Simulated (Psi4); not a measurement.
# C4H10S (isobutyl mercaptan): OMP2/6-31G(d) (density fitting for correlation, spherical functions)

What is the energy change on altering one bond length of C4H10S (isobutyl mercaptan) at OMP2/6-31G* (density fitting for correlation, spherical functions)? 

Program for the calculation: Psi4 1.11.

3 further runs of the same task are left out: 3 set aside as unsound or not needed.

## 1. The structure to begin with

The species is C4H10S (15 atoms), meant as a singlet with charge 0. As SMILES, `CC(C)CS`. Geometry: relaxed at PBE0-D4/def2-TZVP. This is one conformer, not always the lowest.

Bond lengths: C1–C2 1.522 Å, C2–C3 1.522 Å, C2–C4 1.524 Å, C4–S5 1.818 Å, C1–H6 1.092 Å, C1–H7 1.095 Å, C1–H8 1.092 Å, C2–H9 1.097 Å, C3–H10 1.093 Å, C3–H11 1.095 Å, C3–H12 1.092 Å, C4–H13 1.091 Å, C4–H14 1.094 Å, S5–H15 1.341 Å. Some angles: C1–C2–C3 110.9°, C1–C2–C4 112.1°, C3–C2–C4 109.4°, C2–C4–S5 110.7°, C1–C2–H9 108.5°, C3–C2–H9 108.3°, C4–C2–H9 107.6°, C2–C1–H6 112.0°, C2–C1–H7 110.5°, C2–C1–H8 110.7°.

## 2. A single-point energy at OMP2/6-31G(d) (density fitting for correlation, spherical functions)

calc.in reads:

```
memory 1.6 GB

molecule system {
  0 1
  C
  C 1 1.521594
  C 2 1.522477 1 110.89703
  C 2 1.523606 1 112.12113 3 122.61412
  S 4 1.818411 2 110.7103 1 63.22245
  H 1 1.091738 2 112.00355 3 178.36156
  H 1 1.09472 6 107.65769 2 -121.70345
  H 1 1.092487 6 107.96502 7 -116.1536
  H 2 1.097133 1 108.45936 6 59.58608
  H 3 1.092869 2 111.59598 9 -58.93486
  H 3 1.094548 10 107.90341 2 121.94072
  H 3 1.092492 10 107.93406 11 116.02732
  H 4 1.091461 2 109.74459 9 63.94022
  H 4 1.093577 13 108.54688 2 -119.99476
  H 5 1.341491 4 96.7205 13 53.45594
  units angstrom
  symmetry c1
  no_reorient
  no_com
}

set {
  basis           6-31G*
  reference       rhf
  puream          true
  e_convergence   1e-09
  d_convergence   1e-08
  scf_type        pk
  num_frozen_docc 9
}

energy('omp2')
```

The run is started by

```console
$ psi4 -n 1 calc.in calc.out
```

calc.out:

```text
[...]
  Running in c1 symmetry.
[...]
  Nuclear repulsion =  235.629559544747508
[...]
  Multiplicity = 1
[...]
  Nalpha       = 25
  Nbeta        = 25
[...]
    Number of basis functions: 94
[...]
   @RHF iter   1:  -554.67933914220737   -5.49412e-01   4.32387e-03 ADIIS/DIIS
[...]
   @RHF iter  11:  -554.80096131900473   -1.25056e-11   8.95632e-09 DIIS
[...]
    Orbital Energies [Eh]
    ---------------------
    Doubly Occupied:
       1A    -91.926636     2A    -11.254324     3A    -11.234377
       4A    -11.215935     5A    -11.210461     6A     -8.944316
       7A     -6.626594     8A     -6.624968     9A     -6.622685
      10A     -1.109692    11A     -1.005476    12A     -0.935788
      13A     -0.871968    14A     -0.771975    15A     -0.645478
      16A     -0.617752    17A     -0.594761    18A     -0.562561
      19A     -0.540869    20A     -0.526829    21A     -0.490620
      22A     -0.473468    23A     -0.470073    24A     -0.441332
      25A     -0.350727
[...]
  @RHF Final Energy:  -554.80096131900473
   => Energetics <=
    Nuclear Repulsion Energy =            235.6295595447475080
    One-Electron Energy =               -1228.7217072402720532
    Two-Electron Energy =                 438.2911863765197609
    Total Energy =                       -554.8009613190047276
[...]
 Multipole Moments:
 ------------------------------------------------------------------------------------
     Multipole            Electronic (a.u.)      Nuclear  (a.u.)        Total (a.u.)
 ------------------------------------------------------------------------------------
 L = 1.  Multiply by 2.5417464519 to convert [e a0] to [Debye]
 Dipole X            :          1.5996523           -1.3853852            0.2142671
 Dipole Y            :          7.7381397           -8.3028168           -0.5646771
 Dipole Z            :          0.7089486           -0.3860696            0.3228789
 Magnitude           :                                                    0.6848514
[...]
	Warning: cc_lambda option is changed to TRUE
	For this residual convergence, default PCG convergence is:     1.00e-07
[...]
	DF-MP2 Total Energy (a.u.)         :  -555.44501372140348
[...]
	DF-MP2 Total Energy (a.u.)         :  -555.45109824000917
[...]
	DF-OMP2 Total Energy (a.u.)        :  -555.45109824000190
[...]
```

It took 13 s on 1 thread of AMD EPYC 9R45 (Zen 5), shared host; peak memory 0.39 GiB.

## 3. The distorted shape, same level

input.inp reads:

```
memory 1.6 GB

molecule {
  0 1
  C     -1.117604    -0.764949     0.755092
  C      0.170696    -0.113149     0.274792
  C      1.202296    -1.165749    -0.107008
  C     -0.063804     0.818051    -0.908108
  S     -1.140004     2.204251    -0.431808
  H     -1.860604    -0.025849     1.060992
  H     -1.560904    -1.371549    -0.041108
  H     -0.924404    -1.421049     1.606992
  H      0.643000     0.580300     1.217100
  H      2.145896    -0.710149    -0.417508
  H      0.838896    -1.783849    -0.934008
  H      1.410396    -1.829649     0.735292
  H      0.889496     1.220751    -1.255008
  H     -0.526904     0.264051    -1.729408
  H     -1.042604     2.882151    -1.585308
  symmetry c1
  no_reorient
  no_com
}

set globals {
  basis           6-31G*
  reference       rhf
  puream          true
  e_convergence   1e-09
  d_convergence   1e-08
  scf_type        pk
  num_frozen_docc 9
}

e_tot, wfn = energy('omp2', return_wfn=True)
```

The run is started by

```console
$ psi4 input.inp input.out -n 1
```

input.out:

```text
[...]
  Running in c1 symmetry.
[...]
  Nuclear repulsion =  234.894019781845373
[...]
  Multiplicity = 1
[...]
  Nalpha       = 25
  Nbeta        = 25
[...]
    Number of basis functions: 94
[...]
   @RHF iter   1:  -554.66387279244827   -6.38554e-01   4.32283e-03 ADIIS/DIIS
[...]
   @RHF iter  12:  -554.78679623999176   -5.00222e-12   3.57997e-09 DIIS
[...]
    Orbital Energies [Eh]
    ---------------------
    Doubly Occupied:
       1A    -91.926890     2A    -11.256248     3A    -11.253826
       4A    -11.217805     5A    -11.212470     6A     -8.944520
       7A     -6.626785     8A     -6.625166     9A     -6.622868
      10A     -1.106902    11A     -1.005560    12A     -0.937391
      13A     -0.872309    14A     -0.755143    15A     -0.640838
      16A     -0.619041    17A     -0.595248    18A     -0.562583
      19A     -0.541960    20A     -0.527794    21A     -0.491552
      22A     -0.473010    23A     -0.454113    24A     -0.439338
      25A     -0.350869
[...]
  @RHF Final Energy:  -554.78679623999176
   => Energetics <=
    Nuclear Repulsion Energy =            234.8940197818453726
    One-Electron Energy =               -1227.2411696191743431
    Two-Electron Energy =                 437.5603535973372118
    Total Energy =                       -554.7867962399917587
[...]
 Multipole Moments:
 ------------------------------------------------------------------------------------
     Multipole            Electronic (a.u.)      Nuclear  (a.u.)        Total (a.u.)
 ------------------------------------------------------------------------------------
 L = 1.  Multiply by 2.5417464519 to convert [e a0] to [Debye]
 Dipole X            :         32.6693546          -32.2733021            0.3960525
 Dipole Y            :        -49.0124286           48.6007305           -0.4116981
 Dipole Z            :         14.9854348          -15.4244964           -0.4390616
 Magnitude           :                                                    0.7205054
[...]
	Warning: cc_lambda option is changed to TRUE
	For this residual convergence, default PCG convergence is:     1.00e-07
[...]
	DF-MP2 Total Energy (a.u.)         :  -555.43309509594997
[...]
	DF-MP2 Total Energy (a.u.)         :  -555.43934724240171
[...]
	DF-OMP2 Total Energy (a.u.)        :  -555.43934724240410
[...]
```

It took 14 s on 1 thread of AMD EPYC 9R45 (Zen 5), shared host; peak memory 0.39 GiB.

## 4. Results

At OMP2/6-31G* (density fitting for correlation, spherical functions), 9 core orbitals frozen:

```
                                                         quantity          value
                                        first shape: total energy  -555.45110 Eh
                 first shape: HOMO energy (Hartree–Fock orbitals)       -9.54 eV
                 first shape: LUMO energy (Hartree–Fock orbitals)        4.83 eV
               first shape: HOMO–LUMO gap (Hartree–Fock orbitals)       14.37 eV
         first shape: correlation energy (9 core orbitals frozen)     -650.1 mEh
                                    distorted shape: total energy  -555.43935 Eh
             distorted shape: HOMO energy (Hartree–Fock orbitals)       -9.55 eV
             distorted shape: LUMO energy (Hartree–Fock orbitals)        4.81 eV
           distorted shape: HOMO–LUMO gap (Hartree–Fock orbitals)       14.36 eV
     distorted shape: correlation energy (9 core orbitals frozen)     -652.6 mEh
energy change with the C2–H9 bond stretched from 1.097 to 1.262 Å       0.320 eV
```

With the C2–H9 bond stretched from 1.097 to 1.262 Å the energy rises by 0.32 eV (30.9 kJ/mol). The first shape isn't relaxed at this level, so the change isn't measured from a minimum.
